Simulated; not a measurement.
System: Sb₂S₃ (Pnma, No. 62). Method: r²SCAN (PAW).

Settings: plane-wave cutoff 560 eV, 10×4×4 k mesh (along the axes of the cell as run), Fermi–Dirac smearing 0.01 eV, scalar-relativistic PAW data made under PBE.

Computed points:

```csv
V (Å³/atom),E − E_lowest (meV/atom),P (GPa)
24.922,2.52,0.832
25.442,0.59,0.374
25.961,0.00,0.005
26.480,0.49,-0.293
26.999,1.83,-0.528
```

Task: Fit the third-order Birch–Murnaghan equation and give B0 and B′.

Result: V0 = 25.966 Å³/atom, B0 = 16.5 GPa, B′ = 10.2 (fit to the energies at full precision).

Shape and atoms are relaxed at each volume.

Note: the relaxation could not lower the start's symmetry, so the cell can be a saddle point above a distorted one; the volume lies 6 % above that of the published cell; the bulk modulus comes from volumes at which shape and atoms were relaxed.

Spin–orbit coupling is not included.

Computed values are for the static lattice.
